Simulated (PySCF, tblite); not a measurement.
# CH4N−: changes of charge

Wanted: changes of charge for CH4N− (`C[NH-]`).

Computed with tblite 0.8.0 and PySCF 2.14.0 and routines of our own; the level stands in each step. Atoms count from 0.

## 1. The starting structure

6 atoms, charge -1, multiplicity 1; geometry from: start built from the parent or by distance geometry.

## 2. Relaxing the molecule with GFN2-xTB

Job settings and geometry (Å):

```
{"job": {"kind": "relax", "xc": "GFN2-xTB", "basis": "xTB"}, "charge": -1, "multiplicity": 1}
C     -0.402800    -0.019700    -0.009500
N      0.907000    -0.451400    -0.411700
H     -0.405900    -0.077700     1.114300
H     -1.140600    -0.673800    -0.504000
H     -0.511100     1.033300    -0.341300
H      1.559700     0.193300     0.109000
```

Command:

```sh
> OMP_NUM_THREADS=1 python redox_run.py task.json out
```

This one command runs all jobs of the session in turn.

Output:

```text
step      E/eV     max force
  0    -195.20053    2.345
  1    -195.32017    1.490
  2    -195.47219    1.060
  3    -195.49141    0.571
  4    -195.50974    0.445
  5    -195.52604    0.544
  6    -195.53902    0.355
  7    -195.54288    0.155
  8    -195.54428    0.133
  9    -195.54508    0.097
 10    -195.54557    0.064
 11    -195.54572    0.028
 12    -195.54575    0.017
 13    -195.54578    0.017
 14    -195.54580    0.016
 15    -195.54582    0.016
 16    -195.54584    0.015
 17    -195.54587    0.022
 18    -195.54590    0.022
 19    -195.54593    0.016
 20    -195.54594    0.011
 21    -195.54595    0.012
 22    -195.54596    0.010
 23    -195.54596    0.005
```

Along the way:

```tsv
step	energy from step 0 (eV)	largest force (eV/Å)
0	0.0000	2.3450
1	-0.1196	1.4897
2	-0.2717	1.0600
3	-0.2909	0.5714
4	-0.3092	0.4445
5	-0.3255	0.5438
6	-0.3385	0.3551
7	-0.3424	0.1546
8	-0.3438	0.1332
9	-0.3446	0.0973
10	-0.3450	0.0639
11	-0.3452	0.0279
12	-0.3452	0.0171
13	-0.3453	0.0166
14	-0.3453	0.0156
15	-0.3453	0.0161
16	-0.3453	0.0154
17	-0.3453	0.0216
18	-0.3454	0.0216
19	-0.3454	0.0158
20	-0.3454	0.0112
21	-0.3454	0.0122
22	-0.3454	0.0100
23	-0.3454	0.0052
```

Close pairs (by a distance rule), those that changed most:

```tsv
bond	before (Å)	after (Å)	change (Å)
C0–H4	1.109	1.181	+0.072
C0–N1	1.437	1.372	-0.064
C0–H2	1.125	1.181	+0.056
N1–H5	1.055	1.040	-0.015
C0–H3	1.103	1.106	+0.003
```

The final coordinates are the input of the step that follows.

## 3. Harmonic vibrations with GFN2-xTB

Job settings and geometry (Å):

```
{"job": {"kind": "ir", "xc": "GFN2-xTB", "basis": "xTB"}, "charge": -1, "multiplicity": 1}
C     -0.302691    -0.030394    -0.019285
N      0.936192    -0.469909    -0.412837
H     -0.568112    -0.043797     1.131573
H     -1.084093    -0.662465    -0.481985
H     -0.625852     1.071842    -0.295092
H      1.650803     0.138703     0.034476
```

Output:

```text
mode    cm-1     km/mol
  1     451.7    216.87
  2     997.6    303.84
  3    1056.2    490.80
  4    1081.3     71.70
  5    1299.7    509.47
  6    1397.8    133.77
  7    1458.6    240.50
  8    1536.7     78.76
  9    1712.1    511.96
 10    2072.9    721.21
 11    2767.1    332.71
 12    3032.2    360.39
ZPE 112.831  H(298)-E 123.764  G(298)-E 53.665 kJ/mol  S 235.11 J/(mol K)
```

Which atoms move in the most intense modes:

```tsv
cm⁻¹	km/mol	atoms
998	303.8	H3 25 %, H5 23 %, N1 17 %, C0 15 %
1056	490.8	C0 46 %, N1 27 %
1300	509.5	H3 32 %, H4 28 %, H2 28 %
1459	240.5	H2 27 %, H4 27 %, H3 22 %, C0 11 %
1712	512.0	H4 38 %, H2 38 %, H3 23 %
2073	721.2	H2 47 %, H4 47 %
2767	332.7	H3 93 %
3032	360.4	H5 93 %
```

## 4. Optimising the geometry at PBE0-D3(BJ)/ma-def2-SVP

The job, as its differences from that of step 3:

```diff
@@ -1,2 +1,2 @@
-{"job": {"kind": "ir", "xc": "GFN2-xTB", "basis": "xTB"}, "charge": -1, "multiplicity": 1}
+{"job": {"xc": "PBE0", "basis": "ma-def2-SVP", "d3": "d3bj", "grid": 1, "kind": "geom"}, "charge": -1, "multiplicity": 1}
 C     -0.302691    -0.030394    -0.019285
```

Output:

```text
step   0  E = -95.01590613  max force = 0.032688
step   1  E = -95.01593531  max force = 0.023072
step   2  E = -95.01667422  max force = 0.021484
step   3  E = -95.01732709  max force = 0.013019
step   4  E = -95.01816086  max force = 0.003024
step   5  E = -95.01813248  max force = 0.003128
step   6  E = -95.01819170  max force = 0.001368
step   7  E = -95.01820140  max force = 0.000397
optimisation converged
```

Wall time 4.9 s (1 thread of Arm Neoverse V1, shared host).

The steps of the relaxation:

```tsv
step	energy from step 0 (eV)	largest force component (eV/Å)
0	0.0000	1.6809
1	-0.0008	1.1864
2	-0.0209	1.1048
3	-0.0387	0.6695
4	-0.0614	0.1555
5	-0.0606	0.1608
6	-0.0622	0.0703
7	-0.0625	0.0204
```

Close pairs (by a distance rule), those that changed most:

```tsv
bond	before (Å)	after (Å)	change (Å)
C0–N1	1.372	1.417	+0.045
C0–H4	1.181	1.143	-0.038
C0–H2	1.181	1.143	-0.038
N1–H5	1.040	1.027	-0.013
C0–H3	1.106	1.115	+0.009
```

The end geometry stands in the next job.

```tsv
at the end point	value
point group (found at 0.08 Å tolerance)	Cs
rotational constants (GHz, main isotopes)	125.4, 25.219, 24.196
```

## 5. Harmonic vibrations (CH4N−): PBE0-D3(BJ)/ma-def2-SVP

Job settings and geometry (Å):

```
{"job": {"xc": "PBE0", "basis": "ma-def2-SVP", "d3": "d3bj", "grid": 2, "kind": "hessian"}, "charge": -1, "multiplicity": 1}
C     -0.310354     0.031858    -0.046265
N      0.982644    -0.298360    -0.522074
H     -0.743212    -0.583931     0.814131
H     -1.066004    -0.097716    -0.855947
H     -0.494391     1.102200     0.310415
H      1.640246    -0.154888     0.253785
```

Output:

```text
coarse grid: 4632 points
cycle   1  E = -94.8835902424  dE =  7.246e-03  |g| = 6.470e-01  |ddm| = 2.202e+00
cycle   2  E = -93.5531533634  dE =  1.330e+00  |g| = 1.832e+00  |ddm| = 4.377e+01
cycle   3  E = -94.9934527324  dE = -1.440e+00  |g| = 2.222e-01  |ddm| = 4.371e+01
cycle   4  E = -95.0055078080  dE = -1.206e-02  |g| = 1.057e-01  |ddm| = 4.079e-01
cycle   5  E = -95.0085786749  dE = -3.071e-03  |g| = 3.039e-02  |ddm| = 1.513e-01
cycle   6  E = -95.0087893903  dE = -2.107e-04  |g| = 3.130e-03  |ddm| = 3.332e-02
cycle   7  E = -95.0087918333  dE = -2.443e-06  |g| = 9.147e-04  |ddm| = 7.210e-03
final grid: 43688 points
cycle   8  E = -95.0181974700  dE = -5.621e-06  |g| = 4.294e-03  |ddm| = 1.306e-02
cycle   9  E = -95.0181902627  dE =  7.207e-06  |g| = 6.868e-03  |ddm| = 1.281e-02
cycle  10  E = -95.0182023582  dE = -1.210e-05  |g| = 7.692e-04  |ddm| = 8.233e-03
cycle  11  E = -95.0182024973  dE = -1.391e-07  |g| = 1.049e-04  |ddm| = 8.739e-04
cycle  12  E = -95.0182025006  dE = -3.253e-09  |g| = 1.926e-05  |ddm| = 3.412e-04
cycle  13  E = -95.0182025008  dE = -2.094e-10  |g| = 3.139e-06  |ddm| = 1.799e-04
cycle  14  E = -95.0182025008  dE = -1.236e-11  |g| = 7.449e-07  |ddm| = 5.827e-05
converged SCF energy = -95.0182025008

mode    cm-1
  1     379.7
  2    1007.7
  3    1090.2
  4    1106.7
  5    1301.9
  6    1406.4
  7    1418.8
  8    1453.0
  9    2484.0
 10    2610.4
 11    2921.6
 12    3418.3
ZPE 123.207  H(298)-E 134.297  G(298)-E 63.847 kJ/mol  S 236.29 J/(mol K)
```

It took 12 s on 1 thread of Arm Neoverse V1, shared host; peak memory 0.68 GiB.

Zero-point energy 123.21 kJ/mol (xTB gave 112.83).

## 6. Single point (CH₄N−): wB97X-D3(BJ)/ma-def2-TZVP

Geometry: PBE0-D3(BJ)/ma-def2-SVP.

Job settings and geometry (Å):

```
{"job": {"kind": "sp", "xc": "wB97X", "basis": "ma-def2-TZVP", "d3": "d3bj", "grid": 2}, "charge": -1, "multiplicity": 1}
C     -0.310354     0.031858    -0.046265
N      0.982644    -0.298360    -0.522074
H     -0.743212    -0.583931     0.814131
H     -1.066004    -0.097716    -0.855947
H     -0.494391     1.102200     0.310415
H      1.640246    -0.154888     0.253785
```

Output:

```text
coarse grid: 4632 points
cycle   1  E = -95.1731250513  dE = -2.407e-02  |g| = 6.343e-01  |ddm| = 1.549e+00
cycle   2  E = -95.1222231470  dE =  5.090e-02  |g| = 8.498e-01  |ddm| = 1.827e+00
cycle   3  E = -95.2863075796  dE = -1.641e-01  |g| = 2.923e-02  |ddm| = 1.040e+00
cycle   4  E = -95.2866344520  dE = -3.269e-04  |g| = 1.186e-02  |ddm| = 1.017e-01
cycle   5  E = -95.2866914450  dE = -5.699e-05  |g| = 3.710e-03  |ddm| = 3.691e-02
cycle   6  E = -95.2867006761  dE = -9.231e-06  |g| = 1.565e-03  |ddm| = 1.175e-02
final grid: 43688 points
cycle   7  E = -95.2791951195  dE = -1.687e-05  |g| = 2.244e-03  |ddm| = 1.593e-02
cycle   8  E = -95.2791959302  dE = -8.106e-07  |g| = 1.718e-03  |ddm| = 3.830e-03
cycle   9  E = -95.2791966499  dE = -7.198e-07  |g| = 2.136e-04  |ddm| = 1.284e-03
cycle  10  E = -95.2791967004  dE = -5.046e-08  |g| = 1.574e-04  |ddm| = 1.130e-03
cycle  11  E = -95.2791967145  dE = -1.412e-08  |g| = 5.700e-05  |ddm| = 3.744e-04
cycle  12  E = -95.2791967216  dE = -7.050e-09  |g| = 1.495e-05  |ddm| = 5.451e-04
converged SCF energy = -95.2791967216
```

It took 1.2 s on 1 thread of Arm Neoverse V1, shared host; peak memory 0.38 GiB.

## 7. Single point (CH4N radical): wB97X-D3(BJ)/ma-def2-TZVP

Geometry: PBE0-D3(BJ)/ma-def2-SVP, that of another charge or spin state.

Job settings and geometry (Å):

```
{"job": {"kind": "sp", "xc": "wB97X", "basis": "ma-def2-TZVP", "d3": "d3bj", "grid": 2}, "charge": 0, "multiplicity": 2}
C     -0.310354     0.031858    -0.046265
N      0.982644    -0.298360    -0.522074
H     -0.743212    -0.583931     0.814131
H     -1.066004    -0.097716    -0.855947
H     -0.494391     1.102200     0.310415
H      1.640246    -0.154888     0.253785
```

Output:

```text
final grid: 43688 points
cycle   1  E = -95.2121080939  dE = -2.939e-02  |g| = 3.535e-01  |ddm| = 5.894e-01
cycle   2  E = -95.2240421128  dE = -1.193e-02  |g| = 3.002e-01  |ddm| = 3.650e-01
cycle   3  E = -95.2624129463  dE = -3.837e-02  |g| = 1.537e-02  |ddm| = 2.026e-01
cycle   4  E = -95.2626904122  dE = -2.775e-04  |g| = 8.388e-03  |ddm| = 2.469e-02
cycle   5  E = -95.2627641176  dE = -7.371e-05  |g| = 2.477e-03  |ddm| = 1.074e-02
cycle   6  E = -95.2627775990  dE = -1.348e-05  |g| = 6.420e-04  |ddm| = 5.300e-03
cycle   7  E = -95.2627783813  dE = -7.823e-07  |g| = 2.005e-04  |ddm| = 1.258e-03
cycle   8  E = -95.2627784524  dE = -7.111e-08  |g| = 4.879e-05  |ddm| = 5.373e-04
cycle   9  E = -95.2627784574  dE = -4.992e-09  |g| = 1.269e-05  |ddm| = 1.541e-04
converged SCF energy = -95.2627784574
```

It took 2.2 s on 1 thread of Arm Neoverse V1, shared host; peak memory 0.38 GiB.

## 8. Geometry optimisation at PBE0-D3(BJ)/ma-def2-SVP

This step treats CH₄N radical, labelled `C[NH]` (the label fixes atoms and charge, not where charge and spin sit).

Job settings and geometry (Å):

```
{"job": {"xc": "PBE0", "basis": "ma-def2-SVP", "d3": "d3bj", "grid": 1, "kind": "geom"}, "charge": 0, "multiplicity": 2}
C     -0.358543     0.037732    -0.063133
N      0.929001    -0.267603    -0.501211
H     -0.667470    -0.587018     0.792971
H     -1.062873    -0.097954    -0.885412
H     -0.433558     1.071350     0.317462
H      1.608617    -0.153362     0.250220
```

Output:

```text
step   0  E = -95.00979436  max force = 0.018463
step   1  E = -95.01100742  max force = 0.001139
step   2  E = -95.01101637  max force = 0.000171
optimisation converged
```

Wall time 2.8 s (1 thread of Arm Neoverse V1, shared host); peak memory 0.38 GiB.

The steps of the relaxation:

```tsv
step	energy from step 0 (eV)	largest force component (eV/Å)
0	0.0000	0.9494
1	-0.0330	0.0586
2	-0.0333	0.0088
```

Close pairs (by a distance rule), those that changed most:

```tsv
bond	before (Å)	after (Å)	change (Å)
C0–N1	1.394	1.425	+0.031
C0–H3	1.091	1.100	+0.009
N1–H5	1.020	1.029	+0.009
C0–H2	1.104	1.110	+0.006
C0–H4	1.104	1.110	+0.006
```

The final coordinates are the input of the step that follows.

```tsv
at the end point	value
point group (found at 0.08 Å tolerance)	Cs
rotational constants (GHz, main isotopes)	124.0, 25.719, 24.545
dipole moment (D)	2.24
⟨S²⟩	0.754
```

## 9. Harmonic vibrations (CH4N radical, C[NH]): PBE0-D3(BJ)/ma-def2-SVP

Job settings and geometry (Å):

```
{"job": {"xc": "PBE0", "basis": "ma-def2-SVP", "d3": "d3bj", "grid": 2, "kind": "hessian"}, "charge": 0, "multiplicity": 2}
C     -0.356048     0.036832    -0.068226
N      0.958930    -0.284503    -0.514406
H     -0.666639    -0.597160     0.788220
H     -1.093363    -0.089201    -0.875267
H     -0.421965     1.080719     0.303100
H      1.595429    -0.146316     0.281953
```

Output:

```text
coarse grid: 4632 points
cycle   1  E = -94.9855206360  dE = -6.894e-02  |g| = 1.478e-01  |ddm| = 1.555e+00
cycle   2  E = -94.9927647843  dE = -7.244e-03  |g| = 1.295e-01  |ddm| = 3.893e-01
cycle   3  E = -95.0010748267  dE = -8.310e-03  |g| = 3.006e-02  |ddm| = 1.678e-01
cycle   4  E = -95.0015845562  dE = -5.097e-04  |g| = 1.026e-02  |ddm| = 3.105e-02
cycle   5  E = -95.0016430297  dE = -5.847e-05  |g| = 5.204e-03  |ddm| = 1.552e-02
cycle   6  E = -95.0016582329  dE = -1.520e-05  |g| = 8.976e-04  |ddm| = 4.996e-03
cycle   7  E = -95.0016590402  dE = -8.073e-07  |g| = 2.591e-04  |ddm| = 1.744e-03
final grid: 43688 points
cycle   8  E = -95.0110116985  dE = -7.752e-06  |g| = 3.146e-03  |ddm| = 7.642e-03
cycle   9  E = -95.0110106933  dE =  1.005e-06  |g| = 3.482e-03  |ddm| = 6.208e-03
cycle  10  E = -95.0110169599  dE = -6.267e-06  |g| = 1.440e-04  |ddm| = 3.228e-03
cycle  11  E = -95.0110169690  dE = -9.101e-09  |g| = 8.225e-05  |ddm| = 1.968e-04
cycle  12  E = -95.0110169728  dE = -3.800e-09  |g| = 1.977e-05  |ddm| = 1.028e-04
cycle  13  E = -95.0110169733  dE = -4.854e-10  |g| = 4.459e-06  |ddm| = 5.665e-05
cycle  14  E = -95.0110169733  dE = -3.291e-11  |g| = 6.721e-07  |ddm| = 1.638e-05
converged SCF energy = -95.0110169733

mode    cm-1
  1     247.6
  2     946.4
  3    1002.4
  4    1107.8
  5    1307.5
  6    1370.5
  7    1451.1
  8    1463.4
  9    2972.9
 10    3034.5
 11    3137.0
 12    3459.0
ZPE 128.599  H(298)-E 140.161  G(298)-E 67.071 kJ/mol  S 245.15 J/(mol K)
```

Run time: 22 s. Hardware: 1 thread of Arm Neoverse V1, shared host; peak memory 0.77 GiB.

Zero-point energy 128.60 kJ/mol (xTB gave 123.35).

## 10. Single point (CH4N−): wB97X-D3(BJ)/ma-def2-TZVP

Geometry: PBE0-D3(BJ)/ma-def2-SVP, that of another charge or spin state.

Job settings and geometry (Å):

```
{"job": {"kind": "sp", "xc": "wB97X", "basis": "ma-def2-TZVP", "d3": "d3bj", "grid": 2}, "charge": -1, "multiplicity": 1}
C     -0.356048     0.036832    -0.068226
N      0.958930    -0.284503    -0.514406
H     -0.666639    -0.597160     0.788220
H     -1.093363    -0.089201    -0.875267
H     -0.421965     1.080719     0.303100
H      1.595429    -0.146316     0.281953
```

Output:

```text
coarse grid: 4632 points
cycle   1  E = -95.1633142098  dE =  2.192e-02  |g| = 6.544e-01  |ddm| = 1.552e+00
cycle   2  E = -95.1005443501  dE =  6.277e-02  |g| = 8.939e-01  |ddm| = 2.034e+00
cycle   3  E = -95.2837887926  dE = -1.832e-01  |g| = 2.945e-02  |ddm| = 1.253e+00
cycle   4  E = -95.2841357549  dE = -3.470e-04  |g| = 1.244e-02  |ddm| = 1.233e-01
cycle   5  E = -95.2841996146  dE = -6.386e-05  |g| = 3.877e-03  |ddm| = 4.810e-02
cycle   6  E = -95.2842112105  dE = -1.160e-05  |g| = 1.539e-03  |ddm| = 1.631e-02
cycle   7  E = -95.2842135908  dE = -2.380e-06  |g| = 6.421e-04  |ddm| = 4.535e-03
final grid: 43688 points
cycle   8  E = -95.2769381731  dE = -1.726e-05  |g| = 1.659e-03  |ddm| = 1.588e-02
cycle   9  E = -95.2769386539  dE = -4.809e-07  |g| = 1.295e-03  |ddm| = 4.142e-03
cycle  10  E = -95.2769390345  dE = -3.805e-07  |g| = 2.772e-04  |ddm| = 1.079e-03
cycle  11  E = -95.2769390700  dE = -3.553e-08  |g| = 1.682e-04  |ddm| = 9.982e-04
cycle  12  E = -95.2769390816  dE = -1.164e-08  |g| = 3.741e-05  |ddm| = 3.425e-04
cycle  13  E = -95.2769390857  dE = -4.026e-09  |g| = 1.427e-05  |ddm| = 3.961e-04
converged SCF energy = -95.2769390857
```

Wall time 1.2 s (1 thread of Arm Neoverse V1, shared host); peak memory 0.39 GiB.

## 11. Single point (CH4N radical, C[NH]): wB97X-D3(BJ)/ma-def2-TZVP

Geometry: PBE0-D3(BJ)/ma-def2-SVP.

Job settings and geometry (Å):

```
{"job": {"kind": "sp", "xc": "wB97X", "basis": "ma-def2-TZVP", "d3": "d3bj", "grid": 2}, "charge": 0, "multiplicity": 2}
C     -0.356048     0.036832    -0.068226
N      0.958930    -0.284503    -0.514406
H     -0.666639    -0.597160     0.788220
H     -1.093363    -0.089201    -0.875267
H     -0.421965     1.080719     0.303100
H      1.595429    -0.146316     0.281953
```

Output:

```text
final grid: 43688 points
cycle   1  E = -95.2169920865  dE = -3.135e-02  |g| = 3.577e-01  |ddm| = 6.004e-01
cycle   2  E = -95.2296338207  dE = -1.264e-02  |g| = 3.008e-01  |ddm| = 3.689e-01
cycle   3  E = -95.2678618691  dE = -3.823e-02  |g| = 1.547e-02  |ddm| = 2.040e-01
cycle   4  E = -95.2681173042  dE = -2.554e-04  |g| = 8.037e-03  |ddm| = 2.408e-02
cycle   5  E = -95.2681834402  dE = -6.614e-05  |g| = 2.276e-03  |ddm| = 1.076e-02
cycle   6  E = -95.2681942101  dE = -1.077e-05  |g| = 5.635e-04  |ddm| = 4.950e-03
cycle   7  E = -95.2681947594  dE = -5.493e-07  |g| = 1.661e-04  |ddm| = 1.107e-03
cycle   8  E = -95.2681948048  dE = -4.541e-08  |g| = 3.747e-05  |ddm| = 4.808e-04
cycle   9  E = -95.2681948075  dE = -2.762e-09  |g| = 9.896e-06  |ddm| = 1.264e-04
converged SCF energy = -95.2681948075
```

Wall time 2.1 s (1 thread of Arm Neoverse V1, shared host); peak memory 0.39 GiB.

## 12. Changes of charge: wB97X-D3(BJ)/ma-def2-TZVP

This step combines the energies above: geometries from PBE0-D3(BJ)/ma-def2-SVP, zero-point and thermal terms from PBE0-D3(BJ)/ma-def2-SVP.

Job settings and geometry (Å):

```
{"job": {"kind": "rx", "dirs": [1], "geom": {"xc": "PBE0", "basis": "ma-def2-SVP", "d3": "d3bj", "grid": 1}, "hess": 1, "level": {"xc": "wB97X", "basis": "ma-def2-TZVP", "d3": "d3bj"}}, "charge": -1, "multiplicity": 1}
C     -0.310354     0.031858    -0.046265
N      0.982644    -0.298360    -0.522074
H     -0.743212    -0.583931     0.814131
H     -1.066004    -0.097716    -0.855947
H     -0.494391     1.102200     0.310415
H      1.640246    -0.154888     0.253785
```

Output (the driver's rows laid out field by field):

```text
ionisation and electron attachment, wB97X-D3(BJ)/ma-def2-TZVP // PBE0-D3(BJ)/ma-def2-SVP

row 1
  change                  oxidation
  charge                  0
  multiplicity            2
  vertical_ev             0.4468
  vertical_s2             0.754
  formula                 CH4N
  smiles                  C[NH]
  kept                    yes
  pieces                  1
  point_group             Cs
  adiabatic_electronic_ev 0.2994
  adiabatic_ev            0.3553
  free_energy_ev          0.3328
  s2                      0.754
  bonds_moved             0 2 1.143 1.11; 0 4 1.143 1.11; 0 3 1.115 1.1; 0 1 1.417 1.425
  spin_on                 1 N 0.972
  charge_moved            1 N 0.642; 2 H 0.14; 4 H 0.14; 5 H 0.087
  vertical_back_ev        0.2379
  relaxation_parent_ev    0.0614
  relaxation_ion_ev       0.1474
  reorganisation_ev       0.2088
```

Run time: 48 s. Hardware: 1 thread of Arm Neoverse V1, shared host; peak memory 0.39 GiB.

Energy taken up on oxidation, or given off on reduction (eV; adiabatic with zero-point energy):

```tsv
change	product	vertical	adiabatic	free energy	reorganisation	⟨S²⟩
oxidation (multiplicity 2)	C[NH]	0.45	0.36	0.33	0.21	0.75
```

On oxidation to multiplicity 2 charge changes most on N1 (+0.64 e), H2 (+0.14 e), H4 (+0.14 e); the spin sits on N1 (0.97); the bond C0–H2 goes from 1.143 to 1.110 Å.

## 13. Single point (CH4N−): wavefunction

Geometry: PBE0-D3(BJ)/ma-def2-SVP.

Job settings and geometry (Å):

```
{"job": {"kind": "sp", "xc": "CCSD(T)", "basis": "ma-def2-TZVP", "grid": 2}, "charge": -1, "multiplicity": 1}
C     -0.310354     0.031858    -0.046265
N      0.982644    -0.298360    -0.522074
H     -0.743212    -0.583931     0.814131
H     -1.066004    -0.097716    -0.855947
H     -0.494391     1.102200     0.310415
H      1.640246    -0.154888     0.253785
```

With the program's defaults for keys left out, this is: wavefunction single point, frozen core, gas phase.

Output:

```text
final grid: 43688 points
cycle   1  E = -94.5119602162  dE = -4.385e-02  |g| = 4.980e-01  |ddm| = 1.550e+00
cycle   2  E = -94.5499313159  dE = -3.797e-02  |g| = 3.801e-01  |ddm| = 1.013e+00
cycle   3  E = -94.5814545270  dE = -3.152e-02  |g| = 3.274e-02  |ddm| = 3.679e-01
cycle   4  E = -94.5819796482  dE = -5.251e-04  |g| = 8.124e-03  |ddm| = 7.482e-02
cycle   5  E = -94.5820235455  dE = -4.390e-05  |g| = 2.888e-03  |ddm| = 1.873e-02
cycle   6  E = -94.5820294748  dE = -5.929e-06  |g| = 1.004e-03  |ddm| = 5.756e-03
cycle   7  E = -94.5820308204  dE = -1.346e-06  |g| = 3.710e-04  |ddm| = 3.803e-03
cycle   8  E = -94.5820310294  dE = -2.090e-07  |g| = 1.128e-04  |ddm| = 2.073e-03
cycle   9  E = -94.5820310496  dE = -2.019e-08  |g| = 2.872e-05  |ddm| = 7.453e-04
cycle  10  E = -94.5820310507  dE = -1.178e-09  |g| = 6.387e-06  |ddm| = 1.307e-04
converged SCF energy = -94.5820310507
E(HF, exact integrals) = -94.5820544941
E(MP2) = -94.9906349699
E(CCSD) = -95.0091279840
E(CCSD(T)) = -95.0263670218
T1 diagnostic = 0.0142
```

Wall time 19 s (1 thread of Arm Neoverse V1, shared host); peak memory 0.67 GiB.

## 14. Single point (CH₄N radical): wavefunction

Geometry: PBE0-D3(BJ)/ma-def2-SVP, that of another charge or spin state.

The job, as its differences from that of step 13:

```diff
@@ -1,2 +1,2 @@
-{"job": {"kind": "sp", "xc": "CCSD(T)", "basis": "ma-def2-TZVP", "grid": 2}, "charge": -1, "multiplicity": 1}
+{"job": {"kind": "sp", "xc": "CCSD(T)", "basis": "ma-def2-TZVP", "grid": 2}, "charge": 0, "multiplicity": 2}
 C     -0.310354     0.031858    -0.046265
```

Method: wavefunction single point, frozen core, gas phase.

Output:

```text
final grid: 43688 points
cycle   1  E = -94.6024899076  dE = -6.644e-02  |g| = 2.124e-01  |ddm| = 5.297e-01
cycle   2  E = -94.6189784118  dE = -1.649e-02  |g| = 1.033e-01  |ddm| = 1.683e-01
cycle   3  E = -94.6240501737  dE = -5.072e-03  |g| = 1.991e-02  |ddm| = 7.574e-02
cycle   4  E = -94.6247338902  dE = -6.837e-04  |g| = 6.059e-03  |ddm| = 3.721e-02
cycle   5  E = -94.6247874778  dE = -5.359e-05  |g| = 3.051e-03  |ddm| = 8.377e-03
cycle   6  E = -94.6248021031  dE = -1.463e-05  |g| = 1.257e-03  |ddm| = 5.823e-03
cycle   7  E = -94.6248051851  dE = -3.082e-06  |g| = 5.010e-04  |ddm| = 3.264e-03
cycle   8  E = -94.6248057241  dE = -5.390e-07  |g| = 1.704e-04  |ddm| = 1.553e-03
cycle   9  E = -94.6248057835  dE = -5.942e-08  |g| = 5.285e-05  |ddm| = 4.894e-04
cycle  10  E = -94.6248057883  dE = -4.851e-09  |g| = 2.132e-05  |ddm| = 1.126e-04
converged SCF energy = -94.6248057883
E(HF, exact integrals) = -94.6248246669
E(MP2) = -94.9701077874
E(CCSD) = -95.0017314016
E(CCSD(T)) = -95.0145096247
T1 diagnostic = 0.0211
```

It took 85 s on 1 thread of Arm Neoverse V1, shared host; peak memory 3.4 GiB.

(Part 1 of 2 ends here.)
